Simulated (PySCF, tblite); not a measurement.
# 1-Propanamine (C3H9N): isotopologues and vibrational averages

Aim: rotational constants, zero-point energies and shieldings of isotopologues of 1-Propanamine (C3H9N) (`CCCN`).

Programs: PySCF 2.14.0 with density-fitted response routines of our own, and tblite 0.8.0. All values are computed, except where a source is named. Atoms count from 0 throughout.

### Step 1. The molecule as given

13 atoms, charge 0, multiplicity 1; geometry from: force field or distance geometry start.

Bonds of the start (Å): C0–C1 1.49, C0–H4 1.15, C0–H5 1.12, C0–H6 1.13, C1–C2 1.61, C1–H7 1.07, C1–H8 1.08, C2–H10 1.11, C2–H9 1.12, C2–N3 1.42, N3–H11 1.02, N3–H12 0.98.

### Step 2. GFN2-xTB relaxation, lowest of a short conformer search

The job: settings as JSON, then the geometry in Å.

```
{"job": {"xc": "GFN2-xTB", "basis": "xTB", "kind": "relax"}, "charge": 0, "multiplicity": 1}
C     -1.604800     0.158600     0.200600
C     -0.346100     0.200400    -0.599400
C      0.739800    -0.339500     0.465000
N      2.004400    -0.337400    -0.171800
H     -1.446500     0.760600     1.169000
H     -1.804100    -0.887000     0.539100
H     -2.483900     0.561200    -0.383400
H     -0.348100    -0.440600    -1.452800
H     -0.065800     1.213300    -0.844000
H      0.711300     0.376600     1.327200
H      0.308900    -1.313600     0.769600
H      2.449900     0.557000     0.035800
H      1.867600    -0.507700    -1.125800
```

Command:

```
> OMP_NUM_THREADS=1 python ens_run.py task.json out
```

This one command runs the whole study; its stages follow in the order run.

The program printed:

```text
step      E/eV     max force
  0    -378.12090    2.696
  1    -378.42069    1.132
  2    -378.49400    0.667
  3    -378.52976    0.487
  4    -378.58259    0.448
  5    -378.60250    0.405
  6    -378.64458    0.449
  7    -378.66487    0.392
  8    -378.68154    0.291
  9    -378.69288    0.295
 10    -378.70255    0.193
 11    -378.70893    0.223
 12    -378.71302    0.213
 13    -378.71611    0.194
 14    -378.71939    0.183
 15    -378.72265    0.168
 16    -378.72537    0.137
 17    -378.72766    0.129
 18    -378.73025    0.143
 19    -378.73374    0.203
 20    -378.73805    0.213
 21    -378.74262    0.156
 22    -378.74697    0.192
 23    -378.75090    0.177
 24    -378.75404    0.133
 25    -378.75575    0.101
 26    -378.75659    0.091
 27    -378.75709    0.094
 28    -378.75761    0.068
 29    -378.75795    0.034
 30    -378.75811    0.030
 31    -378.75828    0.040
 32    -378.75844    0.043
 33    -378.75860    0.031
 34    -378.75878    0.035
 35    -378.75899    0.036
 36    -378.75923    0.045
 37    -378.75945    0.047
 38    -378.75964    0.034
 39    -378.75979    0.032
 40    -378.75992    0.030
 41    -378.76001    0.024
 42    -378.76007    0.023
 43    -378.76011    0.017
 44    -378.76016    0.024
 45    -378.76020    0.019
 46    -378.76022    0.012
 47    -378.76023    0.008
 48    -378.76024    0.009
 49    -378.76025    0.014
 50    -378.76027    0.017
 51    -378.76030    0.015
 52    -378.76032    0.013
 53    -378.76034    0.014
 54    -378.76038    0.020
 55    -378.76043    0.030
 56    -378.76049    0.031
 57    -378.76055    0.021
 58    -378.76060    0.021
 59    -378.76066    0.022
 60    -378.76075    0.029
 61    -378.76082    0.028
 62    -378.76087    0.016
 63    -378.76089    0.013
 64    -378.76092    0.012
 65    -378.76094    0.014
 66    -378.76095    0.009
 67    -378.76095    0.005
 68    -378.76095    0.003
```

Hardware: 1 thread of AMD EPYC 9R45, shared host.

Relaxing gained 0.640 eV and moved the atoms by 0.22 Å on average (rms).

### Step 3. Tight optimisation and Hessian

The job: settings as JSON, then the geometry in Å.

```
{"job": {"xc": "PBE0", "basis": "pcSseg-1", "grid": 2, "temperatures": [300, 500], "kind": "geom"}, "charge": 0, "multiplicity": 1}
C     -1.709171     0.182659     0.217589
C     -0.343162     0.241896    -0.452866
C      0.761988    -0.317280     0.453759
N      2.095920    -0.289019    -0.119147
H     -1.704859     0.759093     1.140088
H     -1.969990    -0.845519     0.458528
H     -2.476278     0.587775    -0.438517
H     -0.367634    -0.332215    -1.383771
H     -0.105668     1.278867    -0.707954
H      0.792832     0.255183     1.385250
H      0.534988    -1.357066     0.705867
H      2.356015     0.664772    -0.350114
H      2.117466    -0.827199    -0.979623
```

The program printed:

```text
step   0  E = -4741.5501682 eV  max force = 0.67358
step   1  E = -4741.5706716 eV  max force = 0.13052
step   2  E = -4741.5711383 eV  max force = 0.00616
step   3  E = -4741.5711413 eV  max force = 0.00188
step   4  E = -4741.5711417 eV  max force = 0.00061
step   5  E = -4741.5711417 eV  max force = 0.00061
step   6  E = -4741.5711418 eV  max force = 0.00031
harmonic wavenumbers (cm-1): 137.0 233.2 266.2 314.7 453.4 753.0 845.5 866.3 916.7 1037.1 1058.3 1116.8 1151.3 1238.9 1320.3 1322.7 1390.9 1401.0 1410.5 1479.1 1486.5 1490.3 1498.4 1655.8 3021.8 3035.0 3042.3 3054.9 3084.4 3118.4 3128.6 3498.4 3584.5
```

It took 4.7 min on 1 thread of AMD EPYC 9R45, shared host; peak memory 0.62 GiB.

### Step 4. Displacements along the modes, parent

The job: settings as JSON, then the geometry in Å.

```
{"job": {"xc": "PBE0", "basis": "pcSseg-1", "grid": 2, "temperatures": [300, 500], "kind": "vib", "mass_numbers": [12, 12, 12, 14, 1, 1, 1, 1, 1, 1, 1, 1, 1]}, "charge": 0, "multiplicity": 1}
C     -1.714978     0.183858     0.214960
C     -0.343059     0.238611    -0.438836
C      0.772913    -0.314177     0.443834
N      2.111306    -0.292748    -0.120431
H     -1.736995     0.765109     1.145256
H     -1.996212    -0.846446     0.466162
H     -2.492860     0.586354    -0.443106
H     -0.358624    -0.322971    -1.384849
H     -0.100605     1.277245    -0.708992
H      0.796863     0.242305     1.391471
H      0.539043    -1.352421     0.718768
H      2.372234     0.659265    -0.366250
H      2.133422    -0.822039    -0.988900
```

The program printed:

```text
mode    cm-1    km/mol   phi_rrr   E(+)/cm-1  E(-)/cm-1
  1    137.03     0.26       0.2      26.77      26.82
  2    233.18     4.25       9.0      58.97      58.12
  3    266.25     4.05      10.8      48.74      48.00
  4    314.66    46.62      16.1      78.28      75.87
  5    453.44     3.32      42.8      83.21      80.15
  6    753.04     3.60      -1.1     137.03     137.15
  7    845.54   118.21     191.2     161.07     147.20
  8    866.31     1.81       1.0     156.66     156.44
  9    916.72    92.92     136.4     170.49     160.63
 10   1037.08     0.00       0.4     187.09     187.18
 11   1058.26     0.11     210.7     198.35     183.21
 12   1116.75    18.51      -0.3     201.15     201.18
 13   1151.25     3.02     132.5     212.05     202.56
 14   1238.85     0.09       1.1     222.89     223.29
 15   1320.30     6.32      -0.1     237.88     237.87
 16   1322.75     0.59      -1.1     238.17     238.31
 17   1390.88     0.24      -0.2     250.61     250.36
 18   1401.03    11.51     -48.0     250.64     254.05
 19   1410.48     0.34      46.7     255.70     252.32
 20   1479.09     0.08     -61.7     264.08     268.56
 21   1486.52     1.98      -0.3     267.59     267.65
 22   1490.32    12.03      -0.8     268.34     268.27
 23   1498.40    11.34     -19.6     269.04     270.46
 24   1655.78    26.14     139.4     303.22     293.17
 25   3021.76    13.99    1182.9     588.66     503.62
 26   3035.01    45.29   -1002.6     512.27     584.34
 27   3042.30    39.54     992.0     584.83     513.46
 28   3054.87     1.96      -8.2     551.30     551.96
 29   3084.35    40.46       7.9     557.19     556.66
 30   3118.44    41.47     -16.4     563.38     564.40
 31   3128.59    23.77   -1139.2     525.77     607.53
 32   3498.36     0.14   -1625.6     574.75     691.61
 33   3584.47     1.13     -21.2     648.05     649.75
```

It took 5.5 min on 1 thread of AMD EPYC 9R45, shared host; peak memory 0.62 GiB.

### Step 5. Displacements along the modes, 13C at atom 0

The job, as its differences from that of step 4:

```diff
@@ -1,2 +1,2 @@
-{"job": {"xc": "PBE0", "basis": "pcSseg-1", "grid": 2, "temperatures": [300, 500], "kind": "vib", "mass_numbers": [12, 12, 12, 14, 1, 1, 1, 1, 1, 1, 1, 1, 1]}, "charge": 0, "multiplicity": 1}
+{"job": {"xc": "PBE0", "basis": "pcSseg-1", "grid": 2, "temperatures": [300, 500], "kind": "vib", "mass_numbers": [13, 12, 12, 14, 1, 1, 1, 1, 1, 1, 1, 1, 1]}, "charge": 0, "multiplicity": 1}
 C     -1.714978     0.183858     0.214960
```

The program printed:

```text
mode    cm-1    km/mol   phi_rrr   E(+)/cm-1  E(-)/cm-1
  1    136.38     0.25       0.0      26.69      26.65
  2    233.13     4.27       9.0      58.98      58.13
  3    264.76     4.02     -10.7      47.72      48.46
  4    314.65    46.62      16.1      78.28      75.87
  5    449.10     3.33      42.5      82.41      79.38
  6    752.99     3.61      -1.1     137.01     137.14
  7    844.03   112.17     177.6     160.19     147.32
  8    865.17     1.80       1.0     156.46     156.24
  9    913.09    98.67     141.6     170.05     159.82
 10   1035.86     0.00       0.4     186.86     186.96
 11   1047.19     0.13     210.5     196.35     181.23
 12   1115.81    18.39     -25.3     200.08     201.90
 13   1148.21     3.43     147.2     212.04     201.50
 14   1233.21     0.08       1.1     221.88     222.28
 15   1318.30     6.13       1.1     237.56     237.47
 16   1321.32     0.58      -0.9     237.93     238.04
 17   1390.80     0.25      -0.3     250.59     250.35
 18   1393.52     8.72     102.5     254.80     247.43
 19   1406.62     3.29      -7.2     253.10     253.58
 20   1478.95     0.06     -61.6     264.06     268.53
 21   1485.84     2.23       3.5     267.60     267.39
 22   1488.98    11.95      -2.8     268.02     268.10
 23   1497.68    10.97     -15.8     269.05     270.19
 24   1655.78    26.13     139.4     303.22     293.17
 25   3021.72    13.90    1182.3     588.63     503.63
 26   3034.61    32.56    -741.4     521.14     574.43
 27   3039.07    52.08    -880.4     516.58     579.93
 28   3054.57     1.66      -8.2     551.23     551.89
 29   3083.68    32.76      -8.0     556.49     557.01
 30   3108.13    49.53     -15.4     561.28     562.22
 31   3117.35    24.33   -1155.4     523.19     606.11
 32   3498.36     0.14   -1625.6     574.75     691.61
 33   3584.47     1.13     -21.2     648.05     649.75
```

Wall time 5.6 min (1 thread of AMD EPYC 9R45, shared host); peak memory 0.68 GiB.

### Step 6. Vibrational averages by isotopologue

The job: settings as JSON, then the geometry in Å.

```
{"job": {"xc": "PBE0", "basis": "pcSseg-1", "grid": 2, "temperatures": [300, 500], "kind": "iso"}, "charge": 0, "multiplicity": 1}
C     -1.714978     0.183858     0.214960
C     -0.343059     0.238611    -0.438836
C      0.772913    -0.314177     0.443834
N      2.111306    -0.292748    -0.120431
H     -1.736995     0.765109     1.145256
H     -1.996212    -0.846446     0.466162
H     -2.492860     0.586354    -0.443106
H     -0.358624    -0.322971    -1.384849
H     -0.100605     1.277245    -0.708992
H      0.796863     0.242305     1.391471
H      0.539043    -1.352421     0.718768
H      2.372234     0.659265    -0.366250
H      2.133422    -0.822039    -0.988900
```

The program printed:

```text
parent
  Be/MHz 24977.867 3696.883 3486.977
  B0/MHz 24688.814 3661.461 3453.623
  ZPE/cm-1 26706.0
  <sigma>(0 K)/ppm 167.976 144.580 130.692 213.601 29.934 29.925 29.648 29.535 29.538 28.260 28.249 30.395 30.411
13C at atom 0
  Be/MHz 24956.245 3597.229 3397.782
  B0/MHz 24667.571 3563.014 3365.508
  ZPE/cm-1 26666.7
  <sigma>(0 K)/ppm 167.985 144.587 130.693 213.606 29.936 29.927 29.650 29.536 29.539 28.260 28.250 30.395 30.411
```

Rotational constants (MHz) at equilibrium and in the ground state:

```
 isotopologue                       Be                       B0  zero-point change (cm⁻¹)
       parent  24977.9, 3696.9, 3487.0  24688.8, 3661.5, 3453.6                       0.0
13C at atom 0  24956.2, 3597.2, 3397.8  24667.6, 3563.0, 3365.5                     -39.4
```

Shieldings of the first species (ppm): at equilibrium, the vibrational parts at 0 K, and the averages:

| atom | equilibrium | anharmonic | harmonic | 0 K | 300 K | 500 K |
| --- | --- | --- | --- | --- | --- | --- |
| C0 | 172.53 | 0.11 | -4.66 | 167.98 | 167.84 | 167.71 |
| C1 | 150.32 | -1.27 | -4.48 | 144.58 | 144.87 | 145.12 |
| C2 | 136.27 | -1.29 | -4.29 | 130.69 | 130.75 | 130.73 |
| N3 | 223.98 | 2.50 | -12.88 | 213.60 | 213.13 | 212.84 |
| H4 | 30.64 | 0.03 | -0.73 | 29.93 | 29.92 | 29.90 |
| H5 | 30.64 | 0.02 | -0.73 | 29.93 | 29.91 | 29.88 |
| H6 | 30.35 | 0.04 | -0.75 | 29.65 | 29.65 | 29.63 |
| H7 | 30.33 | -0.21 | -0.58 | 29.54 | 29.51 | 29.46 |
| H8 | 30.33 | -0.20 | -0.58 | 29.54 | 29.51 | 29.47 |
| H9 | 29.01 | -0.20 | -0.55 | 28.26 | 28.25 | 28.22 |
| H10 | 29.01 | -0.21 | -0.55 | 28.25 | 28.23 | 28.19 |
| H11 | 31.18 | 0.15 | -0.94 | 30.39 | 30.37 | 30.33 |
| H12 | 31.18 | 0.18 | -0.94 | 30.41 | 30.40 | 30.37 |

Isotope effects on the shieldings at 0 K (ppb; positive means more shielded):

| atom | 13C at atom 0 |
| --- | --- |
| C0 | 9 |
| C1 | 7 |
| C2 | 0 |
| N3 | 5 |
| H4 | 2 |
| H5 | 2 |
| H6 | 2 |
| H7 | 1 |
| H8 | 0 |
| H9 | 0 |
| H10 | 0 |
| H11 | 0 |
| H12 | 0 |

(Part 1 of 2 ends here.)
